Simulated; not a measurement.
Input (RI-MP2/aug-cc-pV(Q+d)Z):
A basis named .json is the Basis Set Exchange file of that set.

Input:
```yaml
crystal:
  periodic: [false, false, false]
  atoms:
    - {symbol: S, position_ang: [-0.00044994, -0.00182759, 0.34310573]}
    - {symbol: O, position_ang: [0.01517627, 1.33594181, -0.33598011]}
    - {symbol: O, position_ang: [-0.01427640, -1.33228663, -0.35023134]}
basis:
  gaussian:
    orbitals: aug-cc-pV_Q+d_Z.json
    fitting: {mean_field: def2-universal-jkfit, correlation: aug-cc-pVQZ-RIFIT.json}
total_charge: 1
magnetization: {spin_polarized: true, initial_magnetization: 1}
correlation: {method: mp2, electrons: outside_noble_gas}
```

End of the output:

```
mean field evaluation 2: about -14872.3485 eV, gradient 4.9e1 eV
mean field evaluation 4: about -14880.6103 eV, gradient 1.7e0 eV
mean field evaluation 8: about -14880.7070 eV, gradient 1.8e-1 eV
mean field evaluation 16: about -14880.7094 eV, gradient 2.7e-3 eV
mean field evaluation 32: about -14876.3782 eV, gradient 2.3e1 eV
mean field evaluation 64: about -14880.7094 eV, gradient 1.0e-4 eV
mean field evaluation 96: about -14881.7025 eV, gradient 2.2e0 eV
mean field evaluation 128: about -14881.7630 eV, gradient 2.0e-1 eV
mean field evaluation 160: about -14874.9839 eV, gradient 2.4e0 eV
mean field evaluation 192: about -14881.7641 eV, gradient 3.0e-6 eV
mean field -14881.76414338 eV, -546.8947450472 hartree, gradient 3.0e-6 eV, S^2 1.248320; 16 other end points of the search recorded, 0 dependent functions left out
7 core orbitals not correlated
reference -14881.76414338 eV, -546.8947450472 hartree; 9, 8 occupied and 233, 234 virtual orbitals, 530 factors
second order -15.96027927 eV of doubles, -0.00000000 eV of singles
Total energy: -14897.72442266 eV, -547.4812744923 hartree
```

This state (charge 1, doublet) is run at the relaxed geometry of the species with charge 0 and multiplicity 3. The lowest unrestricted Hartree–Fock solution found there has its unpaired electron in an a₂ orbital, so the energy is that of the ²A₂ state, not of the ²A₁ ground state of SO₂⁺.

The determinant is spin-contaminated: <S^2> is 1.25 against 0.75 for a pure state.
